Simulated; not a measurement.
This script for the program, Python API starts 4 runs on H5OPSi, SMILES OP[SiH3]. What input does the engine get in each?

`h5opsi_methods.py`
```python
'''One geometry of H5OPSi, method by method.'''

from pathlib import Path
import warnings

import dft as az
from ase import Atoms
import numpy as np

warnings.simplefilter('ignore', az.DeckWarning)

atoms = Atoms(['O', 'P', 'Si', 'H', 'H', 'H', 'H', 'H'], positions=[
    (-1.0514, 0.4096, -1.4935),
    (-0.3424, 1.1656, -0.2643),
    (0.4805, -0.6007, 0.8049),
    (-1.9844, 0.3451, -1.3234),
    (0.8581, 1.5323, -0.9442),
    (1.3914, -0.1024, 1.9121),
    (1.3189, -1.4388, -0.1228),
    (-0.5787, -1.3679, 1.3753),
])
geometry = az.Crystal.molecule_from_ase(atoms)

calculation = geometry.calculation().basis(gaussian='cc-pVDZ')

print('functional    E (Ha)        dipole (D)   HOMO (eV)  LUMO (eV)')
for name in ['blyp', 'cam_b3lyp', 'lc_wpbe', 'r2scan0']:
    r = calculation.functional(name).forces().orbitals().run(threads=1, pin='off', runs_dir='runs').report
    lines = Path(r['orbitals_path']).read_text().splitlines()
    field_of = lambda key: [line.split('=')[1].strip() for line in lines if line.startswith(key)]
    orbitals = [(27.211386 * float(e), s, float(n)) for e, s, n in zip(field_of('Ene='), field_of('Spin='), field_of('Occup='))]
    homo = max(e for e, _, n in orbitals if n > 0.5)
    lumo = min(e for e, _, n in orbitals if n < 0.5)
    dipole = 4.803205 * np.linalg.norm(r['charge_distribution']['dipole_moment_e_ang'])
    print(f'{name:10s} {r["free_energy_ev"] / 27.211386246:14.6f} {dipole:9.3f} {homo:11.3f} {lumo:10.3f}')
```

Run 1:
```yaml
crystal:
  periodic: [false, false, false]
  atoms:
    - { symbol: O, position_ang: [-1.0514, 0.4096, -1.4935] }
    - { symbol: P, position_ang: [-0.3424, 1.1656, -0.2643] }
    - { symbol: Si, position_ang: [0.4805, -0.6007, 0.8049] }
    - { symbol: H, position_ang: [-1.9844, 0.3451, -1.3234] }
    - { symbol: H, position_ang: [0.8581, 1.5323, -0.9442] }
    - { symbol: H, position_ang: [1.3914, -0.1024, 1.9121] }
    - { symbol: H, position_ang: [1.3189, -1.4388, -0.1228] }
    - { symbol: H, position_ang: [-0.5787, -1.3679, 1.3753] }
basis:
  gaussian:
    orbitals: cc-pVDZ
hamiltonian:
  xc: blyp
output:
  orbitals: {}
  forces: true
```

Run 2, against run 1:
```diff
-  xc: blyp
+  xc: cam_b3lyp
```

Run 3, against run 1:
```diff
-  xc: blyp
+  xc: lc_wpbe
```

Run 4, against run 1:
```diff
-  xc: blyp
+  xc: r2scan0
```

Output of `python h5opsi_methods.py`:
```text
functional    E (Ha)        dipole (D)   HOMO (eV)  LUMO (eV)
blyp          -709.015178     1.162      -5.096     -0.834
cam_b3lyp     -709.034010     1.071      -7.736      1.057
lc_wpbe       -708.813709     1.010      -9.091      2.232
r2scan0       -708.943911     1.062      -6.657      0.058
```

Total energies depend on the basis set; only differences at equal settings carry meaning. The geometry is a force-field or estimated start, not a minimum of this method, and the basis set is short of its limit. A lower total doesn't mark the better method: functionals have no common bound, and MP2 and coupled cluster aren't variational. Levels such as HOMO and LUMO are orbital energies: with these approximate functionals they aren't the ionisation energy and electron affinity, and their gap isn't the fundamental gap. For Al to Cl the sets with a tight d function, cc-pV(X+d)Z, are usual. Wall time of the script: 13 s on 1 thread of Arm Neoverse V1, with other jobs on the host, peak memory 0.22 GiB.
